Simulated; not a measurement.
Two isomers of C4H11N: A = `CNC(C)C`, B = `CCC(C)N`.

Computed with an electronic-structure code on PBE0-D4/def2-TZVP structures; ΔE is electronic, products minus reactants. CCSD(T)/CBS adds triple-zeta CCSD(T) − MP2 to the extrapolated MP2 energy (def2 sets, frozen cores). DFT in def2-TZVPP. B3LYP here is the variant with VWN-RPA as its local correlation; programs differ in this. One conformer a species, not always the lowest.

A:

Z-matrix (Å, degrees):
```
C
N 1 1.445
H 1 1.101 2 115.4
H 1 1.092 2 109.4 3 121.7
H 1 1.094 2 109.2 3 -121.1
C 2 1.454 1 115.5 3 61.2
H 2 1.014 1 110.4 3 -63.7
C 6 1.527 2 114.6 1 -62.3
C 6 1.518 2 108.7 1 173.0
H 6 1.098 2 106.0 1 56.8
H 8 1.093 6 111.0 2 177.9
H 8 1.092 6 111.9 2 57.7
H 8 1.095 6 110.4 2 -62.7
H 9 1.095 6 110.4 2 64.4
H 9 1.091 6 110.6 2 -55.1
H 9 1.092 6 111.2 2 -176.3
```

B:

```xyz
16

C     1.799   -0.836   -0.072
C     0.828    0.275    0.286
C    -0.645   -0.120    0.165
C    -1.547    1.012    0.622
N    -1.061   -0.538   -1.167
H     1.696   -1.144   -1.116
H     2.835   -0.520    0.069
H     1.635   -1.718    0.554
H     1.008    1.149   -0.355
H     1.018    0.607    1.313
H    -0.814   -0.981    0.826
H    -1.416    1.889   -0.022
H    -1.315    1.315    1.645
H    -2.594    0.711    0.572
H    -0.924    0.219   -1.828
H    -0.504   -1.319   -1.493
```

Task: Which is lower in electronic energy at CCSD(T)/CBS, and by how much? (Estimate.)

Result: Computed: B, by 31.1 kJ/mol.

Task: Give E(B) − E(A) in kJ/mol with PBE0-D4, BLYP-D4, B3LYP-D4, CCSD/def2-TZVPP, B3LYP, r2SCAN-D4, MP2/def2-TZVPP. (An estimate is asked.)

Result: The calculation gave: PBE0-D4 -29.1, BLYP-D4 -25.7, B3LYP-D4 -26.8, CCSD/def2-TZVPP -30.3, B3LYP -26.9, r2SCAN-D4 -29.3, MP2/def2-TZVPP -31.6. None reverses the order clearly.

Task: Does the order hold for the free energy at 298.15 K (harmonic terms from PBE0-D4)? (An estimate is asked.)

Result: the program gave: Yes: G(B) − G(A) = -29.4 kJ/mol, for one conformer each.

Largest T1 diagnostic: 0.009.

In def2-TZVPP, CCSD(T) changes the Hartree–Fock value by −3.4 kJ/mol (the triples alone add −0.1 kJ/mol) and MP2 changes it by −4.7 kJ/mol. Leaving LDA and LC-ωPBE aside and taking each functional with its dispersion term where it has one, the values, not all of them listed here, spread over 4.9 kJ/mol, from PBE-QIDH to BLYP-D4.

Wall-clock times of runs on species here (16 atoms): BLYP-D4/def2-TZVPP single point (2 runs), 2.5 to 3.4 s each; PBE0-D4/def2-TZVPP single point (2 runs), 3.4 to 3.7 s each; r2SCAN-D4/def2-TZVPP single point (2 runs), 4.7 to 6.5 s each; B3LYP-D4/def2-TZVPP single point (2 runs), 6 to 6.5 s each; PBE0-D4/def2-TZVP vibrational analysis (2 runs), 3.5 to 4 min each; CCSD(T)/def2-TZVPP single point (2 runs), 9.6 to 11 min each. They ran on 4 threads of Intel Xeon Platinum 8375C (where recorded). Some hosts were shared with other jobs. The program was a development build.
